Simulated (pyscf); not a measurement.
# Cycloaddition: Cl–Ga [singlet] + ethylene (H₂C=CH₂) -> cyclic C₂H₄ClGa (SMILES [Cl][Ga]1[CH2][CH2]1)

Gas phase, singlet surface, charge 0. Bonds broken: none. Bonds formed: Ga1–C3, Ga1–C4. Structures and frequencies: ωB97X-D3(BJ)/def2-SVP in PySCF. MP2 and CC: frozen core, UHF for open shells. ΔMP2 is the change of the MP2 total energy from the triple- to the quadruple-zeta basis.

Transition state (Å):

```xyz
8

Ga    -0.4583     0.1045    -1.5000
Cl     0.8769    -1.4935    -2.1812
C      0.4001     1.1666     0.1794
C     -0.9730     0.7175     0.4485
H      1.1578     0.5973    -0.3906
H      0.9550     1.6183     1.0173
H     -1.1794     0.3760     1.4803
H     -1.8242     1.2865     0.0712
```

One imaginary mode, 662i cm⁻¹; descent along it reached the two sides named, in the forms told below.

```csv
bond,change,reactant side (Å),saddle,product side
Ga1–C3,forms,3.2,2.165,1.926
Ga1–C4,forms,3.0,2.107,1.926
```

Electronic energies relative to the separated reactants (kJ/mol):

| level | barrier | reaction energy | reverse barrier |
|---|---|---|---|
| ωB97X-D3(BJ)/def2-TZVP | 275.9 | +117.8 | 158.1 |
| PBE/def2-TZVP | 228.3 | +130.4 | 97.9 |
| r²SCAN/def2-TZVP | 230.3 | +115.2 | 115.1 |
| B3LYP-D3(BJ)/def2-TZVP | 272.0 | +162.6 | 109.4 |
| PBE0-D3(BJ)/def2-TZVP | 243.8 | +115.8 | 128.0 |
| M06-2X/def2-TZVP | 261.3 | +122.7 | 138.6 |
| ωB97M-D3(BJ)/def2-TZVP | 284.4 | +145.8 | 138.6 |
| HF/def2-TZVP | 379.4 | +186.5 | 192.8 |
| MP2/def2-QZVPP | 228.5 | +101.6 | 126.9 |
| CCSD/def2-TZVPP | 270.3 | +125.7 | 144.6 |
| CCSD(T)/def2-TZVPP | 242.8 | +118.1 | 124.6 |
| CCSD(T)/def2-TZVPP + ΔMP2(QZVPP) | 244.2 | +124.4 | 119.9 |

With CCSD(T)/def2-TZVPP + ΔMP2(QZVPP) energies and thermal terms (ideal gas, 1 atm, RRHO with modes under 100 cm⁻¹ raised to 100, one conformer, R ln 2 for chiral ones without a mode under 150 cm⁻¹), in kJ/mol:

```json
[
 {"T (K)": "298", "ΔH‡": "240.9", "ΔG‡": "281.6", "ΔH": "+123.8", "ΔG": "+166.3"},
 {"T (K)": "600", "ΔH‡": "242.4", "ΔG‡": "322.2", "ΔH": "+127.5", "ΔG": "+208.1"},
 {"T (K)": "900", "ΔH‡": "244.3", "ΔG‡": "361.7", "ΔH": "+131.9", "ΔG": "+247.5"},
 {"T (K)": "1200", "ΔH‡": "246.0", "ΔG‡": "400.6", "ΔH": "+136.2", "ΔG": "+285.4"}
]
```

On the reactant side the descent ends in a complex (not fully relaxed), 21.1 kJ/mol under the separated species and 297.0 kJ/mol under the saddle at ωB97X-D3(BJ)/def2-TZVP. cyclic C₂H₄ClGa (SMILES [Cl][Ga]1[CH2][CH2]1) lies 125.0 kJ/mol over its isomer H₂C=CH–GaH–Cl (electronic energy, ωB97M-D3(BJ)/def2-TZVP). One saddle was located; it need not be the lowest between these sides. The saddle's closed-shell reference is unstable to symmetry breaking, and no broken-symmetry solution was used for it, so treat all barriers with care; the references of the separated reactants and the product are stable. The CCSD(T) − MP2 part came from the unnamed code, without density fitting, on the same reference. The frozen core leaves the outer d or s,p core shells of the metals and heavy elements correlated in the MP2 and CC values, and def2-TZVPP describes them poorly, which can shift differences by a few kcal/mol. Elements up to Kr have no core potential and no relativistic terms here.
